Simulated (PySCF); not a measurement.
# M06-2X/STO-6G run of AlHCl2 (SMILES [H][Al]([Cl])[Cl])

Aim: the energy change on altering one bond length of AlHCl2 at M06-2X/STO-6G, from 2 runs. Input form: a Python script.

The calculation is run with PySCF 2.14.0.

11 further runs of the same task are left out: 11 set aside as unsound or not needed.

### 1 The molecule

AlHCl2 has 4 atoms, charge 0, and is taken as a singlet. SMILES: `[H][Al]([Cl])[Cl]`. The shape comes from GFN2-xTB, which is rough for such elements, and wasn't checked as a minimum.

Bond lengths: Al1–Cl2 2.022 Å, Al1–Cl3 2.023 Å, Al1–H4 1.522 Å. Angles: Cl2–Al1–Cl3 124.1°, Cl2–Al1–H4 118.0°, Cl3–Al1–H4 117.9°.

### 2 The energy at M06-2X/STO-6G

File calc.py:

```python
# AlCl2H
from pyscf import gto, dft

mol = gto.Mole()
mol.atom = '''
Al    -0.047750    -0.080660    -0.000420
Cl     1.971850    -0.182600     0.014280
Cl    -1.095680     1.649890    -0.015830
H     -0.828410    -1.386630     0.001980
'''
mol.max_memory = 1860
mol.verbose = 3
mol.basis = 'sto-6g'
mol.build()

ks = dft.RKS(mol)
ks.xc = 'm06-2x'
ks.conv_tol = 1e-10
ks.grids.level = 5
ks.kernel()
if not ks.converged:
    ks = ks.newton().run(ks.mo_coeff, ks.mo_occ)

etot = ks.e_tot
print('E(%s) = %.9f' % ('M06-2X', etot))
```

The run is started by

```
$ OMP_NUM_THREADS=1 python calc.py
```

Standard output:

```text
converged SCF energy = -1159.38881975881
E(M06-2X) = -1159.388819759
```

It took 4.8 s on 1 thread of Arm Neoverse V2, shared host; peak memory 0.24 GiB.

### 3 The distorted shape at the same level

File geometry.xyz:

```xyz
4

Al     0.108376     0.180523    -0.000900
Cl     2.127976     0.078583     0.013800
Cl    -0.939554     1.911073    -0.016310
H     -0.828410    -1.386630     0.001980
```

File run.py:

```python
from pyscf import gto, dft

mol = gto.M(
    atom='geometry.xyz',
    verbose=3,
    max_memory=1860,
    basis='sto-6g',
    charge=0,
)

calc0 = dft.RKS(mol, xc='m06-2x')
calc0.conv_tol = 1e-10
calc0.grids.level = 5
calc0.kernel()
if not calc0.converged:
    calc0 = calc0.newton().run(calc0.mo_coeff, calc0.mo_occ)

energy = calc0.e_tot
print('Final energy', energy)
```

The run is started by

```
$ OMP_NUM_THREADS=1 python run.py
```

Standard output:

```text
converged SCF energy = -1159.35283813421
Final energy -1159.352838134209
```

Run time: 4.8 s. Hardware: 1 thread of Arm Neoverse V2, shared host; peak memory 0.24 GiB.

### 4 What came out

At M06-2X/STO-6G:

```
                                                          quantity           value
                                         first shape: total energy  -1159.38882 Eh
                                        first shape: dipole moment          1.88 D
                                          first shape: HOMO energy        -8.35 eV
                                          first shape: LUMO energy         3.65 eV
                                        first shape: HOMO–LUMO gap        12.00 eV
                                     distorted shape: total energy  -1159.35284 Eh
                                    distorted shape: dipole moment          1.66 D
                                      distorted shape: HOMO energy        -7.83 eV
                                      distorted shape: LUMO energy         3.64 eV
                                    distorted shape: HOMO–LUMO gap        11.47 eV
energy change with the Al1–H4 bond stretched from 1.522 to 1.826 Å        0.979 eV
```

With the Al1–H4 bond stretched from 1.522 to 1.826 Å the energy rises by 0.98 eV (94.5 kJ/mol). The first shape isn't relaxed at this level, so the change isn't measured from a minimum. The minimal basis adds a large error of its own. Mulliken charges (first shape) run from -0.42 on Cl3 to +1.04 on Al1. Mulliken charges (distorted shape) run from -0.42 on Cl3 to +1.02 on Al1; they depend strongly on the basis.
